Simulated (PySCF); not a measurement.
Computed spin Hamiltonian

C₄H₅FN (doublet state).
Structure used (GFN2-xTB), in Å, numbered top down from 1:
```
atom  x, y, z in Å
F1     2.8580    0.5775    0.0247
C2     1.5159    0.5391    0.0612
C3     0.8402   -0.5210   -0.3496
C4    -0.6308   -0.6164   -0.3017
C5    -1.4420    0.6109   -0.2633
N6    -1.3690   -0.1569    0.8842
H7     1.0954    1.4570    0.4472
H8     1.3744   -1.3775   -0.7317
H9    -1.0329   -1.5366   -0.7181
H10   -2.3525    0.8567   -0.7700
H11   -0.8513    0.1699    1.6913
```

The hyperfine couplings belong to this conformer and change with its torsions.

As a line formula: `F/C=C/[C@@H]1[CH]N1` [radical].

Theory: UKS B3LYP, pcH-1 on C F H N, non-relativistic, mean-field spin-orbit, GIAO (PySCF). The structure is a single GFN2-xTB conformer in the gas phase; no vibrational or solvent corrections. Couplings are sensitive to structure, and on GFN2-xTB geometries they can be far from those on DFT ones. Stability of the SCF solution: not tested.

| Item | Value |
| --- | --- |
| g1, g2, g3 | 2.00215, 2.00262, 2.00324 |
| g_iso | 2.00267 |
| Form of g | rhombic: the two nearest values differ by 43 % of g3 − g1 |
| ⟨S²⟩ | 0.7532 (exact 0.7500) |

Hyperfine couplings atom by atom, in 10⁻⁴ cm⁻¹; T1 to T3 are the principal values of the dipolar part; ρ(0) is the spin density at the nucleus (1 × 10⁻⁴ cm⁻¹ = 2.998 MHz):

```json
{"atom": "F1", "isotope": "19F", "a_iso": "-0.2", "T1": "-3.1", "T2": "0.6", "T3": "2.5", "Mulliken spin population": "0.00", "ρ(0) (bohr⁻³)": "-0.0001"}
{"atom": "C2", "isotope": "13C", "a_iso": "0.6", "T1": "-1.0", "T2": "0.2", "T3": "0.7", "Mulliken spin population": "-0.01", "ρ(0) (bohr⁻³)": "0.0017"}
{"atom": "C3", "isotope": "13C", "a_iso": "2.6", "T1": "-0.9", "T2": "-0.3", "T3": "1.2", "Mulliken spin population": "0.02", "ρ(0) (bohr⁻³)": "0.0070"}
{"atom": "C4", "isotope": "13C", "a_iso": "-2.8", "T1": "-1.4", "T2": "0.0", "T3": "1.4", "Mulliken spin population": "-0.04", "ρ(0) (bohr⁻³)": "-0.0075"}
{"atom": "C5", "isotope": "13C", "a_iso": "98.3", "T1": "-23.0", "T2": "-21.0", "T3": "44.0", "Mulliken spin population": "0.84", "ρ(0) (bohr⁻³)": "0.2623"}
{"atom": "N6", "isotope": "14N", "a_iso": "3.8", "T1": "-3.6", "T2": "-3.2", "T3": "6.9", "Mulliken spin population": "0.14", "ρ(0) (bohr⁻³)": "0.0356"}
{"atom": "H7", "isotope": "1H", "a_iso": "0.5", "T1": "-1.5", "T2": "-1.3", "T3": "2.9", "Mulliken spin population": "0.00", "ρ(0) (bohr⁻³)": "0.0003"}
{"atom": "H8", "isotope": "1H", "a_iso": "-0.3", "T1": "-0.7", "T2": "-0.5", "T3": "1.3", "Mulliken spin population": "0.00", "ρ(0) (bohr⁻³)": "-0.0002"}
{"atom": "H9", "isotope": "1H", "a_iso": "1.5", "T1": "-1.7", "T2": "-0.8", "T3": "2.5", "Mulliken spin population": "0.00", "ρ(0) (bohr⁻³)": "0.0010"}
{"atom": "H10", "isotope": "1H", "a_iso": "28.5", "T1": "-9.4", "T2": "-2.1", "T3": "11.5", "Mulliken spin population": "0.02", "ρ(0) (bohr⁻³)": "0.0191"}
{"atom": "H11", "isotope": "1H", "a_iso": "34.1", "T1": "-4.5", "T2": "-2.8", "T3": "7.3", "Mulliken spin population": "0.02", "ρ(0) (bohr⁻³)": "0.0229"}
```

Largest spin populations (Mulliken): C5 (+0.84) and N6 (+0.14). The angles at C5 add up to 316.7°, so it is pyramidal.

Under fast tumbling the dipolar parts average out, and these isotropic splittings remain: 1 × 1H (H11, I = 1/2, 2 lines) with 3.65 mT, 1 × 1H (H10, I = 1/2, 2 lines) with 3.05 mT, 1 × 14N (N6, I = 1, 3 lines) with 0.41 mT, 1 × 1H (H9, I = 1/2, 2 lines) with 0.16 mT and 1 × 1H (H7, I = 1/2, 2 lines) with 0.05 mT.

The 13C coupling of C5 (294.8 MHz) shows only in satellite lines or after enrichment, since that isotope makes up about 1.07 % of natural carbon.

Examples of negative spin density at the nucleus (bohr⁻³): C4 (-0.0075).

On an Intel Xeon at 2.70 GHz with one thread, no GPU, on a shared host, this took 33 s (with the writing of density and orbital grids) and 0.79 GiB of memory at its peak.
